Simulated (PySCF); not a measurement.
C5H6O.
Atom-mapped SMILES: `[CH3:1][C:2]1=[CH:3][CH2:4][C:5]1=[O:6]` (hydrogens: H7, H8, H9 on C1; H10 on C3; H11, H12 on C4)

The closed-shell SCF was solved with PySCF and density fitting under several settings on one GFN2-xTB geometry (grid level 2 and gas phase unless stated).

```json
{"settings": "PBE0/pcSseg-1", "basis functions": "132", "SCF cycles": "14", "E (Eh)": "-268.9716", "HOMO (eV)": "-7.21", "LUMO (eV)": "-1.32", "dipole (D)": "3.27"}
{"settings": "PBE0/def2-SVPD", "basis functions": "171", "SCF cycles": "14", "E (Eh)": "-268.8214", "HOMO (eV)": "-7.27", "LUMO (eV)": "-1.41", "dipole (D)": "3.50"}
{"settings": "PW91/6-311+G(2d,p)", "basis functions": "198", "SCF cycles": "17", "E (Eh)": "-269.2921", "HOMO (eV)": "-5.79", "LUMO (eV)": "-2.48", "dipole (D)": "3.34"}
```

Q: Estimate the row for these settings: BLYP/aug-pcSseg-1, IEF-PCM dimethylsulfoxide, start guess atom.

A: 
| settings | basis functions | SCF cycles | E (Eh) | HOMO (eV) | LUMO (eV) | dipole (D) |
| --- | --- | --- | --- | --- | --- | --- |
| BLYP/aug-pcSseg-1, IEF-PCM dimethylsulfoxide, start guess atom | 210 | 12 | -269.2087 | -5.79 | -2.22 | 4.52 |

Q: Over all rows, what range does the HOMO–LUMO gap span?

A: From 3.31 eV (PW91/6-311+G(2d,p)) to 5.89 eV (PBE0/pcSseg-1). The functional of the narrowest has no exact exchange, that of the widest 25 % exact exchange.

Q: And the dipole moment?

A: From 3.27 D (PBE0/pcSseg-1) to 4.52 D (BLYP/aug-pcSseg-1, IEF-PCM dimethylsulfoxide, start guess atom); the largest is 1.38 times the smallest, and the median is 3.42 D.

Q: Compare two rows with the functional PBE0: PBE0/pcSseg-1 and PBE0/def2-SVPD. Which energy is lower, and by how much?

A: PBE0/pcSseg-1 (132 functions) lies 0.1502 Eh or 94 kcal/mol below PBE0/def2-SVPD (171 functions). The smaller set gives the lower energy; the two sets aren't nested, so the variational bound doesn't order them by size.

Cycle counts include a coarse-grid stage where the run had one. All basis functions are spherical, in the Pople sets too. The species at its GFN2-xTB geometry.

Run times: 4 timed runs behind this (inputs of 12 atoms) took 14 to 30 s of wall time each, on one thread of Arm Neoverse V1 (where recorded). Among them: PBE0/pcSseg-1 NMR shielding, 14 s; TDDFT PBE0/def2-SVPD, 19 s; PW91/6-311+G(2d,p) NMR shielding, 30 s. Each time covers all that its run computed. Some hosts were shared, so the times are rough.
